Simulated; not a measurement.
in.yaml

```yaml
crystal:
  periodic: [false, false, false]
  atoms:
    - {symbol: Si, position_ang: [0.000000, 0.000000, 0.000000]}
    - {symbol: F, position_ang: [0.000000, 0.000000, 1.891000]}
basis:
  gaussian: {orbitals: def2-mTZVP, fitting: {mean_field: def2-universal-jkfit}}
total_charge: 1
correlation: {method: sc_nevpt2, electrons: outside_noble_gas, active_space: {window: {electrons: 2, orbitals: 6}, states: [{multiplicity: 1, weights: [0.5, 1, 1]}]}}
output: {forces: true}
```

```sh
$ dft run in.yaml --threads 1 --pin off --events-out ev --progress --plain --max-ram 2393MiB
```

Log:

```
205 factors; integrals over basis functions are off by at most 1.6e0 eV
mean field evaluation 1: about -10549.6997 eV, gradient 7.9e1 eV
mean field evaluation 2: about -10535.7088 eV, gradient 1.2e2 eV
mean field evaluation 4: about -10560.2322 eV, gradient 1.9e0 eV
mean field evaluation 8: about -10560.2695 eV, gradient 1.8e-6 eV
mean field -10560.26951130 eV, -388.0827465324 hartree, gradient 1.8e-6 eV, S^2 0.000000; 0 other end points of the search recorded, 0 dependent functions left out
reference -10560.26951130 eV, -388.0827465324 hartree; 11, 11 occupied and 30, 30 virtual orbitals, 205 factors
state -10560.11771778 eV, -388.0771682235 hartree
state -10555.98861989 eV, -387.9254266748 hartree
state -10555.82760051 eV, -387.9195093219 hartree
state -10560.11771778 eV, -388.0771682235 hartree; corrected -10566.43333034 eV, -388.3092627043 hartree
state -10555.98861989 eV, -387.9254266748 hartree; corrected -10561.46632425 eV, -388.1267285972 hartree
state -10555.82760051 eV, -387.9195093219 hartree; corrected -10561.32560640 eV, -388.1215573115 hartree
state -10560.09175867 eV, -388.0762142439 hartree
state -10555.98214388 eV, -387.9251886860 hartree
state -10555.83658760 eV, -387.9198395912 hartree
state -10560.09175867 eV, -388.0762142439 hartree; corrected -10566.47558023 eV, -388.3108153590 hartree
state -10555.98214388 eV, -387.9251886860 hartree; corrected -10561.44662235 eV, -388.1260045658 hartree
state -10555.83658760 eV, -387.9198395912 hartree; corrected -10561.31854402 eV, -388.1212977741 hartree
state -10560.11771778 eV, -388.0771682235 hartree; corrected -10566.43333034 eV, -388.3092627043 hartree
state -10555.98861989 eV, -387.9254266748 hartree; corrected -10561.46632425 eV, -388.1267285972 hartree
state -10555.82760051 eV, -387.9195093219 hartree; corrected -10561.32560640 eV, -388.1215573115 hartree
1 active orbitals were swapped for others, from the solution at -10556.74584198 eV, -387.9532540734 hartree to that at -10556.75002944 eV, -387.9534079597 hartree; typed "places" are swapped only where nearly empty or full, and so, without "given_window_search", are "orbital_numbers", "shells" and a window whose orbitals a file names under [Active]
the calculation of the forces begins
Total energy: -10562.40343833 eV, -388.1611669043 hartree
Atom 0 at     0.000000     0.000000     0.000000 Å, force    -0.000000    -0.000000    -0.844632 eV/Å
Atom 1 at     0.000000     0.000000     1.891000 Å, force     0.000000     0.000000     0.844632 eV/Å
Dipole moment:     0.045120     0.031172    -0.595653 e Å
```

Natural occupations, averaged over the states: 1.1650 0.4000 0.3938 0.0408 0.0002 0.0002.

The total printed last is the weighted mean of the 3 states, 4.030 eV above the lowest of them, and is no single state's energy.

Forces (eV/Å):
```
Si   0.000  0.000 -0.845
F    0.000  0.000  0.845
```

Ran on 1 thread of Arm Neoverse V2, shared host: 3.6 s wall, 0.13 GiB peak host memory.
